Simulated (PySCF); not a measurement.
Structure problem from calculated spectra and properties.

Elements present: C, Cl, H and O. Monoisotopic mass: 92.0029 u.

* Triplet: lowest triplet excitation (Tamm–Dancoff): 4.27 eV [TDA wB97X-D/def2-SVPD]
* NMR, other nuclei: isotropic shieldings of nuclei other than C and H, by class: 286 (1 O), 694 (1 Cl) ppm [GIAO PBE/pcSseg-2]
* 13C NMR: chemical shifts (computed TMS as zero) by class: 164.5 (1 C), 117.6 (1 C), 73.7 (1 C) ppm [GIAO PBE/pcSseg-2]
* UV, first state: lowest singlet excitation: 6.77 eV (183 nm, f = 0.139) [TDDFT wB97X-D/def2-SVPD]
* Rotational structure: rotational constants A, B, C: 5.167, 3.489, 2.227 GHz [PBE0-D3(BJ)/def2-SVP]
* Dipole: 1.59 D [wB97X-D/def2-SVPD]
* Polarisability: 56.5 au [wB97X-D/def2-SVPD]
* Valence photoelectron: vertical ionisation energy: 9.97 eV [ΔSCF wB97X-D/def2-SVPD]
* XPS: Cl2p3/2 206.5, C1s 290.7, C1s 292.3, C1s 292.8, O1s 539.0, Cl1s 2829.1 eV [ΔSCF SCAN, pcX-2 on the ionised atom, pcseg-1 elsewhere, spin-free X2C, 2p3/2 from a spin–orbit splitting computed afterwards within the 2p shell]
* 1H NMR: chemical shifts (computed TMS as zero) by class: 5.41 (1 H), 5.35 (1 H), 4.24 (2 H), 1.26 (1 H) ppm [GIAO PBE/pcSseg-2]

The electronic properties come from PySCF, for the isolated species, density fitting. Levels stand in brackets. Isolated species at its PBE0-D3(BJ)/def2-SVP geometry (one conformer only). Each NMR value is the plain mean over a class of atoms that symmetry, rotation or inversion makes alike.

Question: Which formula fits the mass and the elements?

Answer: C3H5ClO (calculated 92.0029). No other formula that holds each of these elements comes within 0.0003 u with a fitting electron parity and a possible valence count.

Question: Propose a structure and show how it fits.

Answer: Numbering: `[CH2:1]=[C:2]([Cl:3])[CH2:4][OH:5]`. Its formula, C3H5ClO, gives 1 degree of unsaturation: 0 rings and 1 π bond in the structure found. 3 carbons fall into 3 classes; from least to most shielded: vinylic C–Cl carbon [C2] (164.5 ppm), terminal =CH2 carbon [C1] (117.6 ppm), carbinol carbon (C–OH) [C4] (73.7 ppm). Hydrogen classes from least to most shielded: 1 H on a terminal =CH2 carbon, C1 (5.41 ppm), 1 H on a terminal =CH2 carbon, C1 (5.35 ppm), 2 H on a carbinol carbon (C–OH), C4 (4.24 ppm), 1 H on an alcohol oxygen, O5 (1.26 ppm). The other shieldings belong to: 286 ppm, alcohol oxygen [O5]; 694 ppm, vinyl chlorine [Cl3]. The core levels belong to: Cl2p3/2 206.5 eV, vinyl chlorine [Cl3]; C1s 290.7 eV, terminal =CH2 carbon [C1]; C1s 292.3 eV, vinylic C–Cl carbon [C2]; C1s 292.8 eV, carbinol carbon (C–OH) [C4]; O1s 539.0 eV, alcohol oxygen [O5]; Cl1s 2829.1 eV, vinyl chlorine [Cl3]. The hole state at 292.3 eV has ⟨S²⟩ = 0.84 against 0.75, so that value is less sure. The first electron is taken from the HOMO, whose largest Löwdin shares are 0.32 on the terminal =CH2 carbon, 0.28 on the vinyl chlorine and 0.28 on the vinylic C–Cl carbon. The optimised geometry has point group C1 and is an asymmetric top. Structure: 2-chloro-2-propen-1-ol (`C=C(Cl)CO`). Computed isomers that give other values at the same levels: `ClC[C@@H]1CO1` (core binding energies: Cl2p3/2 206.2, C1s 292.6, C1s 292.7, C1s 292.8, O1s 538.9, Cl1s 2828.8 eV); `O=CCCCl` (rotational constant A: 16.518 GHz; this holds for the one conformer computed); `C=C(Cl)OC` (13C chemical shifts (computed TMS as zero) by class: 166.6 (1 C), 96.4 (1 C), 60.6 (1 C) ppm). The assignments are read from this structure; whether some other isomer fits the data as well wasn't checked.

The values belong to the conformer `[CH2:1]=[C:2]([Cl:3])[CH2:4][OH:5]`: C1–C2–C4–O5 126°, H–O5–C4–C2 53°.

Run times: 7 timed runs behind this (inputs of 10 atoms) took 12 to 59 s of wall time each (median 36 s), on one thread of Arm Neoverse V2 or Intel Xeon Platinum 8259CL (where recorded). Of these: PBE0-D3(BJ)/def2-SVP geometry optimisation (2 runs), 12 to 48 s each; PBE/pcSseg-2 NMR shielding (2 runs), 36 to 59 s each; TDDFT wB97X-D/def2-SVPD, 56 s. Each time covers all that its run computed. Some hosts were shared with other jobs, which can slow a run.
